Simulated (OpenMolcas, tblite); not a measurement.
**How methods differ on C3H4F2 (SMILES C/C(F)=C/F)**

The species is C3H4F2 (9 atoms), meant as a singlet with charge 0. SMILES: `C/C(F)=C/F`. The coordinates come from a PBE0-D4/def2-TZVP relaxation.

Each level gives the dipole moment (D). The values are calculated.

```tsv
level	kind	program	value (D)	CPU time
IPEA1-xTB	semi-empirical	tblite	4.29	-
HF/def2-SVP	Hartree–Fock	OpenMolcas	3.27	8.5 s
SVWN5/def2-SVP	LDA	OpenMolcas	2.46	28 s
BLYP/def2-SVP	GGA	OpenMolcas	2.32	40 s
M06-L/def2-SVP	meta-GGA	OpenMolcas	2.63	51 s
BHLYP/def2-SVP	global hybrid	OpenMolcas	2.92	35 s
```

The values span 2.32 to 4.29 D. Magnitudes only. CPU times are rough (shared hosts, several kinds of processor): they show what a rung costs within a factor of a few.

Hardware used for the timed runs behind this: one thread of Arm Neoverse V1. The machines were shared with other jobs.
